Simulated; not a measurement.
Input file:

```yaml
crystal:
  periodic: [false, false, false]
  atoms:
    - {symbol: B, position_ang: [0.000000, 0.000000, 0.000000]}
    - {symbol: S, position_ang: [0.000000, 0.000000, 1.607700]}
basis:
  gaussian: {orbitals: 6-31G}
magnetization: {spin_polarized: false, initial_magnetization: 1}
correlation: {method: fci, electrons: outside_noble_gas}
```

```sh
$ dft run in.yaml --threads 1 --pin off --events-out ev --progress --plain --max-ram 2393MiB
```

Output:

```
446 factors; integrals over basis functions are off by at most 4.1e-8 eV
mean field evaluation 1: about -11484.1139 eV, gradient 1.6e1 eV
mean field evaluation 2: about -11484.1888 eV, gradient 1.6e1 eV
mean field evaluation 4: about -11485.8641 eV, gradient 2.7e0 eV
mean field evaluation 8: about -11485.9859 eV, gradient 2.8e-1 eV
mean field evaluation 16: about -11481.0328 eV, gradient 2.4e1 eV
mean field evaluation 32: about -11485.4786 eV, gradient 8.6e0 eV
mean field -11485.98668166 eV, -422.1022250698 hartree, gradient 2.2e-6 eV, S^2 0.750000; 3 other end points of the search recorded, 0 dependent functions left out
mean field evaluation 64: about -11483.5018 eV, gradient 7.8e-3 eV
determinant -11485.98668166 eV, -422.1022250698 hartree, with singles and doubles -11489.08005599 eV, -422.2159044795 hartree
determinant -11483.48119052 eV, -422.0101499684 hartree, with singles and doubles -11486.11704778 eV, -422.1070159363 hartree
6 core orbitals not correlated: weight in the atoms' cores, before any rotation towards them, 1.000 or more for the frozen orbitals, at most 0.000 for the correlated occupied ones
reference -11485.98668166 eV, -422.1022250698 hartree; 5, 4 occupied and 11, 12 virtual orbitals, 446 factors
state -11489.27322160 eV, -422.2230031845 hartree
Total energy: -11489.27322160 eV, -422.2230031845 hartree
```

Natural occupations: 1.9882 1.9572 1.9248 1.9248 0.9992 0.0740 0.0740 0.0236 0.0089 0.0066 0.0066 0.0052 0.0033 0.0013 0.0013 0.0009.

Ran on 1 thread of Arm Neoverse V1, shared host: 20 s wall, 0.27 GiB peak host memory.
